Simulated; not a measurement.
## Reading a saddle point

A first-order saddle point of CH₇OSi, doublet, PBE0-D4/def2-TZVP, with one imaginary mode of 1273i cm⁻¹:

```
10
angstrom
H -0.2762 0.7527 -1.4877
C 0.2138 -0.4204 -1.1302
O -0.3708 -0.8259 0.0428
Si -0.0942 -0.1036 1.5053
H -0.6553 1.6213 -1.7053
H -0.0625 -1.0735 -1.9570
H 1.2904 -0.2335 -1.0653
H -0.6890 1.2575 1.5440
H 1.3719 0.0052 1.7384
H -0.7281 -0.9797 2.5150
```

Program: an electronic-structure code. Basis: def2-TZVPP and def2-QZVPP. Cores are frozen in the correlated methods; orbitals are unrestricted. Extrapolation: Hartree–Fock as exp(−7.88 √X), correlation as X^−2.97.

Problem. Which contacts change along the imaginary mode, and what lies on either side? (A judgement: the text doesn't fix the answer.)

Solution. The calculation gives: The step is CH₆OSi ([CH3][O][SiH3]) + H → CH₅OSi ([CH2][O][SiH3]) + H₂, with the molecules in contact on both sides. Shortening one way: H1–H5; lengthening the same way: H1–C2.
```json
{"pair": "H1–H5", "one side (Å)": "3.07", "saddle (Å)": "0.97", "other side (Å)": "0.75"}
{"pair": "H1–C2", "one side (Å)": "1.10", "saddle (Å)": "1.32", "other side (Å)": "2.87"}
```

Problem. Which side is lower, and how far does the saddle lie above each? (To be estimated.)

Solution. By the calculation: The side with H1–H5 short is lower by 22.5 kJ/mol; the saddle lies 66.3 kJ/mol above it and 43.8 kJ/mol above the other (CCSD(T) at an estimated basis limit (MP2 extrapolated from triple and quadruple zeta, plus CCSD(T) − MP2 in triple zeta); electronic energies).

The T1 diagnostic stays at or below 0.016. ⟨S²⟩ of the unrestricted Hartree–Fock references: 0.75 to 0.79 (a pure state has 0.75).

Radical steps of this kind take place in plasma deposition and etching.

Labels in which every atom is bracketed show which atoms are joined, not bond orders.

For scale, one of the runs: CCSD(T)/def2-TZVPP, 202 basis functions, launched by `dft run in.yaml --threads 4 --pin off --events-out ev --progress --plain --max-ram 9574MiB`. The run took 2.2 min on 4 CPU threads of an Arm Neoverse V1 (shared host), with 6.5 GiB of host memory at its peak.
